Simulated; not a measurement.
**Loss of H2: C4H8S → C4H6S + H2**

Species: C4H8S (tetrahydrothiophene) `C1CCSC1`, singlet; C4H6S `C1=CSCC1`, singlet; H2 (hydrogen), singlet. 

Shapes, held fixed at every level: PBE0-D4/def2-TZVP. Flexible molecules stand in one conformer, not always the lowest. Programs: an electronic-structure code. The zero-point and thermal change to 298 K, harmonic and unscaled (PBE0-D4/def2-TZVP), is -29.2 kJ/mol.

```json
{"level": "PBE-D4/def2-TZVPP", "kind": "GGA", "ΔH(298 K) (kJ/mol)": "+112.1", "less CCSD(T)/CBS estimate": "-4.1", "core time (sum over the molecules)": "22 s"}
{"level": "r2SCAN-D4/def2-TZVPP", "kind": "meta-GGA", "ΔH(298 K) (kJ/mol)": "+116.1", "less CCSD(T)/CBS estimate": "-0.1", "core time (sum over the molecules)": "44 s"}
{"level": "B3LYP-D4/def2-TZVPP", "kind": "global hybrid", "ΔH(298 K) (kJ/mol)": "+108.3", "less CCSD(T)/CBS estimate": "-7.9", "core time (sum over the molecules)": "43 s"}
{"level": "BHLYP-D4/def2-TZVPP", "kind": "global hybrid", "ΔH(298 K) (kJ/mol)": "+125.9", "less CCSD(T)/CBS estimate": "+9.7", "core time (sum over the molecules)": "26 s"}
{"level": "r2SCAN0-D4/def2-TZVPP", "kind": "global hybrid", "ΔH(298 K) (kJ/mol)": "+129.6", "less CCSD(T)/CBS estimate": "+13.4", "core time (sum over the molecules)": "46 s"}
{"level": "CCSD(T)/def2-TZVPP", "kind": "coupled cluster or CI", "ΔH(298 K) (kJ/mol)": "+116.9", "less CCSD(T)/CBS estimate": "+0.7", "core time (sum over the molecules)": "24 min"}
{"level": "CCSD/def2-TZVPP", "kind": "coupled cluster or CI", "ΔH(298 K) (kJ/mol)": "+122.5", "less CCSD(T)/CBS estimate": "+6.3", "core time (sum over the molecules)": "–"}
{"level": "CCSD(T)/CBS estimate", "kind": "coupled cluster or CI", "ΔH(298 K) (kJ/mol)": "+116.2", "less CCSD(T)/CBS estimate": "0.0", "core time (sum over the molecules)": "28 min"}
```

The highest level, CCSD(T)/CBS estimate, gives ΔH(298 K) = +116.2 kJ/mol; the levels span +108.3 to +129.6. The column of differences is taken from that level and isn't an error. No measured value is set beside it here. The CBS estimate extrapolates MP2 from def2-TZVPP and def2-QZVPP and adds CCSD(T) − MP2 in the triple-zeta set, cores frozen; for H2 it overshoots the exact energy by about 1 mEh. Core time is wall time times threads, on shared x86 and Arm servers, and rough.

Wall time of the runs with 2 to 13 atoms in the input, where recorded: PBE-D4/def2-TZVPP single point (3 runs), 0.1 to 2.9 s each; BHLYP-D4/def2-TZVPP single point (3 runs), 0.1 to 3.6 s each; B3LYP-D4/def2-TZVPP single point (3 runs), 0.1 to 6 s each; r2SCAN-D4/def2-TZVPP single point (3 runs), 0.2 to 6 s each; r2SCAN0-D4/def2-TZVPP single point (3 runs), 0.15 to 6 s each; CCSD(T)/def2-TZVPP single point (3 runs), 0.1 s to 3.8 min each; PBE0-D4/def2-TZVP vibrational analysis (3 runs), 0.15 s to 3.5 min each. They ran on 2 to 4 threads of Arm Neoverse V2 (where recorded). This isn't a like-for-like benchmark. Some hosts were shared with other jobs. The program was a development build.
